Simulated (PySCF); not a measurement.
Isomers of C6H7N.

All values: PBE0/pcSseg-1 (PySCF) at GFN2-xTB geometries, gas phase, one conformer each.

Question: Rank by LUMO energy, highest first.
A. `[CH:1]#[C:2][CH2:3][CH2:4][CH2:5][C:6]#[N:7]` with C2–C3–C4–C5 65°, C3–C4–C5–C6 66°
B. `Cc1cccnc1`
C. `C=C1CC[C@H]1C#N`
D. `Nc1ccccc1`

Answer: A (0.55 eV), D (0.03 eV), C (-0.45 eV), B (-0.67 eV).

Question: Rank by the lowest IAO charge on any atom, lowest value first.
A. `Nc1ccccc1`
B. `[CH:1]#[C:2][CH2:3][CH2:4][CH2:5][C:6]#[N:7]` with C2–C3–C4–C5 65°, C3–C4–C5–C6 66°
C. `Cc1ccncc1`
D. `C=C1CC[C@H]1C#N`

Answer: A (-0.509 e), C (-0.429 e), D (-0.327 e), B (-0.301 e).

Question: Rank by the lowest Hirshfeld charge on any atom, highest value first.
A. `Nc1ccccc1`
B. `Cc1ccncc1`
C. `C=C1CC[C@H]1C#N`

Answer: B (-0.171 e), A (-0.198 e), C (-0.235 e).

All values together:

```json
{"SMILES": "C#CCCCC#N", "μ (D)": "3.78", "HOMO (eV)": "-8.10", "LUMO (eV)": "0.55", "lowest IAO charge (e)": "-0.301 (C)", "highest IAO charge (e)": "+0.202 (H)", "lowest Hirshfeld charge (e)": "-0.232 (N)", "highest Hirshfeld charge (e)": "+0.092 (H)"}
{"SMILES": "C=C1CC[C@H]1C#N", "μ (D)": "4.20", "HOMO (eV)": "-7.81", "LUMO (eV)": "-0.45", "lowest IAO charge (e)": "-0.327 (C)", "highest IAO charge (e)": "+0.181 (H)", "lowest Hirshfeld charge (e)": "-0.235 (N)", "highest Hirshfeld charge (e)": "+0.081 (C)"}
{"SMILES": "Cc1cccnc1", "μ (D)": "2.47", "HOMO (eV)": "-7.25", "LUMO (eV)": "-0.67", "lowest IAO charge (e)": "-0.427 (C)", "highest IAO charge (e)": "+0.158 (H)", "lowest Hirshfeld charge (e)": "-0.165 (N)", "highest Hirshfeld charge (e)": "+0.054 (H)"}
{"SMILES": "Cc1ccncc1", "μ (D)": "2.75", "HOMO (eV)": "-7.27", "LUMO (eV)": "-0.59", "lowest IAO charge (e)": "-0.429 (C)", "highest IAO charge (e)": "+0.162 (H)", "lowest Hirshfeld charge (e)": "-0.171 (N)", "highest Hirshfeld charge (e)": "+0.051 (H)"}
{"SMILES": "Nc1ccccc1", "μ (D)": "1.78", "HOMO (eV)": "-5.87", "LUMO (eV)": "0.03", "lowest IAO charge (e)": "-0.509 (N)", "highest IAO charge (e)": "+0.265 (H)", "lowest Hirshfeld charge (e)": "-0.198 (N)", "highest Hirshfeld charge (e)": "+0.129 (H)"}
{"SMILES": "Cc1ccccn1", "μ (D)": "1.94", "HOMO (eV)": "-7.28", "LUMO (eV)": "-0.61", "lowest IAO charge (e)": "-0.438 (C)", "highest IAO charge (e)": "+0.166 (H)", "lowest Hirshfeld charge (e)": "-0.162 (N)", "highest Hirshfeld charge (e)": "+0.073 (C)"}
```

Conformers: `[CH:1]#[C:2][CH2:3][CH2:4][CH2:5][C:6]#[N:7]` with C2–C3–C4–C5 65°, C3–C4–C5–C6 66°.

Cost: 6 timed runs behind this (PBE0/pcSseg-1 NMR shielding; inputs of 14 atoms) needed 11 to 23 s of wall time each (median 17 s), on one thread (processor not recorded).
